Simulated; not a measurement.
The C1–C2 bond of C3H8 (SMILES CCC) is stretched (multiplicity 1, the rest rigid).
Geometry at rest (charge 0, multiplicity 1):
| atom | x (Å) | y (Å) | z (Å) |
|---|---|---|---|
| C | 1.1922 | 0.5035 | -0.0893 |
| C | 0.1125 | -0.5740 | -0.0332 |
| C | -1.2918 | 0.0046 | 0.1186 |
| H | 2.1880 | 0.0694 | -0.1978 |
| H | 1.0287 | 1.1785 | -0.9332 |
| H | 1.1895 | 1.1087 | 0.8208 |
| H | 0.3186 | -1.2529 | 0.7998 |
| H | 0.1590 | -1.1836 | -0.9405 |
| H | -2.0484 | -0.7814 | 0.1567 |
| H | -1.3760 | 0.5935 | 1.0355 |
| H | -1.5368 | 0.6632 | -0.7185 |

Correlated levels freeze the cores.

Programs: an electronic-structure code. Each number belongs to the level named beside it.

FIC-MRCISD+Q on CASSCF(2,2)/cc-pVDZ, total energies (hartree):

```
R (Å)       CASSCF       MRCISD  weight c² of the reference
-----  -----------  -----------  --------------------------
1.526  -118.287430  -118.710146                     0.87623
2.671  -118.166058  -118.574821                     0.87472
4.885  -118.136420  -118.540450                     0.87586
```

Problem. Add the Davidson correction (E_MRCISD − E_CASSCF)(1 − c²)/c² and give the energies above the first point at the three levels.

Solution. 
Corrections (hartree): -0.059707, -0.058543, -0.057265. Above the first point (kcal/mol):
- R = 2.671 Å: CASSCF 76.2, MRCISD 84.9, with the correction 85.6
- R = 4.885 Å: CASSCF 94.8, MRCISD 106.5, with the correction 108.0
